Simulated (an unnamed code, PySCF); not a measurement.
Gas-phase reaction (SMILES): CCS [ethanethiol] + C (CH4) -> CC (C2H6) + CS (CH4S); bond separation energy.

Structures are relaxed separately at B3LYP-D3(BJ)/def2-TZVP in the unnamed code, one conformer each, not searched for the lowest. Cores are frozen in the correlated levels unless marked. Spin-orbit coupling is left out. No relativistic terms. Basis-set limits of correlation are two-point, X^-3; Hartree-Fock from the larger set. The bracket is a focal-point correction in the basis named. Thermal terms are rigid-rotor harmonic-oscillator values from B3LYP-D3(BJ) frequencies (PySCF) at 298.15 K and 1 atm. 1 Eh = 627.5095 kcal/mol.

```
species    E, RI-MP2/CBS(cc-pV(T+d)Z,cc-pV(Q+d)Z)+[CCSD(T)-MP2]/cc-pV(T+d)Z (unnamed code) (Eh)  E, wB97M-V/def2-TZVPD (unnamed code) (Eh)  H - E (Eh)  G - E (Eh)
---------  ------------------------------------------------------------------------------  -----------------------------------  ----------  ----------
CCS                                                                            -477.48554                           -477.97757     0.08031     0.04783
C (CH4)                                                                         -40.46125                            -40.49098     0.04840     0.02728
CC (C2H6)                                                                       -79.71807                            -79.79204     0.07887     0.05302
CS (CH4S)                                                                      -438.22452                           -438.67275     0.05042     0.02163
```

Work out ΔE and ΔH, ΔG, ΔS and the equilibrium constant at 298.15 K at the first level, then ΔH at the second.


1. ΔE = [(-79.71807) + (-438.22452)] - [(-477.48554) + (-40.46125)] = 0.00420 Eh = 2.6 kcal/mol at RI-MP2/CBS(cc-pV(T+d)Z,cc-pV(Q+d)Z)+[CCSD(T)-MP2]/cc-pV(T+d)Z.
2. The terms H - E add up to 0.00058 Eh, so ΔH = (0.00420 + (0.00058))×627.5095 = 3.0 kcal/mol.
3. The terms G - E add up to -0.00046 Eh, so ΔG = 2.3 kcal/mol, and ΔS = (0.00058 - (-0.00046))×627509.5/298.15 = 2.2 cal/(mol K).
4. log10 K = -ΔG/(RT ln 10) = -1.7, with RT ln 10 = 1.3642 kcal/mol.
5. At wB97M-V/def2-TZVPD the same steps give ΔE = 2.4 and ΔH = 2.7 kcal/mol, a shift of -0.3 from the first level.
6. Tabulated enthalpies of formation (CCS -11.1 kcal/mol, G2/97 table; C (CH4) -17.8 kcal/mol, ATcT 1.112; CC (C2H6) -20.0 kcal/mol, ATcT 1.112; CS (CH4S) -5.5 kcal/mol, G2/97 table) give ΔH = 3.4, so the errors are -0.4 and -0.7 kcal/mol; the tables hold anharmonic motion, scalar relativity, and any other conformers, which both levels lack, and core correlation, which the frozen-core level lacks. G2/97 and CRC values are older and not checked against later work.
